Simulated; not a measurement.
Chalcopyrite AgGaSe₂, treated with BLYP (PAW).

Numerical settings: plane-wave cutoff 520 eV, 8×8×8 k mesh, Fermi–Dirac smearing 0.01 eV, no spin polarisation, scalar-relativistic PAW data made under PBE.

The volume scan:

| V (Å³/atom) | E − E_lowest (meV/atom) |
|---|---|
| 26.396 | 6.25 |
| 26.946 | 1.52 |
| 27.496 | 0.00 |
| 28.046 | 1.33 |
| 28.596 | 5.19 |

### Question
Estimate the bulk modulus and its pressure derivative from these points.

### Answer
V0 = 27.504 Å³/atom, B0 = 41.4 GPa, B′ = 4.9 (fit to the energies at full precision).

Shape and atoms are relaxed at each volume.

Note: the cell is over a tenth larger than the published one (another phase or state, or a fault of the published cell, is possible); the bulk modulus comes from volumes at which shape and atoms were relaxed.

The computed numbers hold no vibrational or temperature effects.

It cost very roughly 17 core-minutes of CPU time.
